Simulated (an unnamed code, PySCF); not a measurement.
Gas-phase reaction (SMILES): COC(C)C + 2 C (CH4) + O (H2O) -> 2 CC (C2H6) [ethane] + 2 CO (CH4O) [methanol]; bond separation energy.

Structures are relaxed separately at B3LYP-D3(BJ)/def2-TZVP in the unnamed code, one conformer each, not searched for the lowest. Cores are frozen in the correlated levels unless marked. Spin-orbit coupling is left out. No relativistic terms. CBS(X,Y): correlation extrapolated as X^-3; Hartree-Fock from the larger set. [CCSD(T)-MP2]/basis is that difference in the basis named. Thermal terms are rigid-rotor harmonic-oscillator values from B3LYP-D3(BJ) frequencies (PySCF) at 298.15 K and 1 atm. 1 Eh = 627.5095 kcal/mol.

```
species    E, RI-MP2/CBS(cc-pVTZ,cc-pVQZ)+[CCSD(T)-MP2]/cc-pVTZ (unnamed code) (Eh)  E, wB97M-V/def2-TZVPD (unnamed code) (Eh)  H - E (Eh)  G - E (Eh)
---------  ------------------------------------------------------------------  -----------------------------------  ----------  ----------
COC(C)C                                                            -233.38922                           -233.62492     0.14345     0.10575
C (CH4)                                                             -40.46125                            -40.49098     0.04840     0.02728
CC (C2H6)                                                           -79.71807                            -79.79204     0.07887     0.05302
CO (CH4O)                                                          -115.61425                           -115.71687     0.05533     0.02827
O (H2O)                                                             -76.37659                            -76.43347     0.02495     0.00353
```

Work out ΔE and ΔH, ΔG, ΔS and the equilibrium constant at 298.15 K at the first level, then ΔH at the second.


1. ΔE = [2×(-79.71807) + 2×(-115.61425)] - [(-233.38922) + 2×(-40.46125) + (-76.37659)] = 0.02367 Eh = 14.9 kcal/mol at RI-MP2/CBS(cc-pVTZ,cc-pVQZ)+[CCSD(T)-MP2]/cc-pVTZ.
2. The terms H - E add up to 0.00320 Eh, so ΔH = (0.02367 + (0.00320))×627.5095 = 16.9 kcal/mol.
3. The terms G - E add up to -0.00126 Eh, so ΔG = 14.1 kcal/mol, and ΔS = (0.00320 - (-0.00126))×627509.5/298.15 = 9.4 cal/(mol K).
4. log10 K = -ΔG/(RT ln 10) = -10.3, with RT ln 10 = 1.3642 kcal/mol.
5. At wB97M-V/def2-TZVPD the same steps give ΔE = 14.1 and ΔH = 16.1 kcal/mol, a shift of -0.8 from the first level.
6. Tabulated enthalpies of formation (COC(C)C -60.2 kcal/mol, CRC Handbook; C (CH4) -17.8 kcal/mol, ATcT 1.112; CC (C2H6) -20.0 kcal/mol, ATcT 1.112; CO (CH4O) -48.0 kcal/mol, ATcT 1.112; O (H2O) -57.8 kcal/mol, ATcT 1.112) give ΔH = 17.6, so the errors are -0.7 and -1.5 kcal/mol; the tables hold anharmonic motion, scalar relativity, and any other conformers, which both levels lack, and core correlation, which the frozen-core level lacks. G2/97 and CRC values are older and not checked against later work.
